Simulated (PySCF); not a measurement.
Level of theory: PySCF with ωB97X-D3(BJ)/def2-TZVP // B3LYP-D3(BJ)/def2-TZVP. Isolated molecules, 0 K electronic values unless said otherwise. Delta-SCF ions had no search for a lower state. 

Reference species (SMILES): `FC(F)F` (neutral, multiplicity 1).

```yaml
HOMO–LUMO gap: 17.87 eV
vertical ionisation energy (Delta-SCF): 14.63 eV
HOMO: -14.02 eV
```

Changed species: `FC(F)(F)F` (X = fluoro; the reference has X = H).

Q: Give the shifts of the HOMO–LUMO gap, vertical ionisation energy (Delta-SCF) and HOMO.

A: the HOMO–LUMO gap rises by 2.11 eV, to 19.98 eV; the vertical ionisation energy (Delta-SCF) rises by 1.31 eV, to 15.94 eV; the HOMO falls by 1.25 eV, to -15.27 eV.
